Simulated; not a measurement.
Species: boron atom, B, charge 0, multiplicity 2.

Basis-set convergence of Hartree-Fock and CCSD correlation energies (hartree) with the program. Correlated levels leave the core frozen unless marked. UHF or UKS for open shells. Spin-orbit coupling is left out. No relativistic terms.

```
basis       functions      E(HF)  E(corr, CCSD)
----------  ---------  ---------  -------------
def2-SVP           14  -24.50055       -0.05690
def2-TZVPP         31  -24.53233       -0.06426
def2-QZVPP         57  -24.53309       -0.06620
```

Extrapolating the two largest sets (X = 3 and 4) as X^-3: E(corr) = (64·(-0.06620) - 27·(-0.06426))/37 = -0.0676 Eh, an estimate of the basis-set limit. The largest set recovers 97.9 % of it, the smallest 84.2 %.
